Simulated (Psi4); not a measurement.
Vertical ionisation from total energies

System: methylsilane (CH$_{6}$Si), singlet, at a GFN2-xTB geometry. Level: B3LYP/3-21G (Psi4). Sums are taken with unrounded values, so a last digit can differ.

Total energies at one geometry, open shells unrestricted:

| state | E (Eh) |
|---|---|
| charge +0, multiplicity 1 | -329.46203 |
| charge +1, multiplicity 2 | -329.03534 |
| charge +0, multiplicity 3 | -329.14524 |

### Question
Work out the vertical ionisation energy, the singlet-triplet gap.

### Answer
IP = E(+1) - E(0) = 0.42669 Eh × 27.2114 eV/Eh = 11.61 eV. The triplet lies 0.31679 Eh = 8.62 eV above the singlet. All are values of this method in this basis, for the states on which the SCF converged; none is measured.
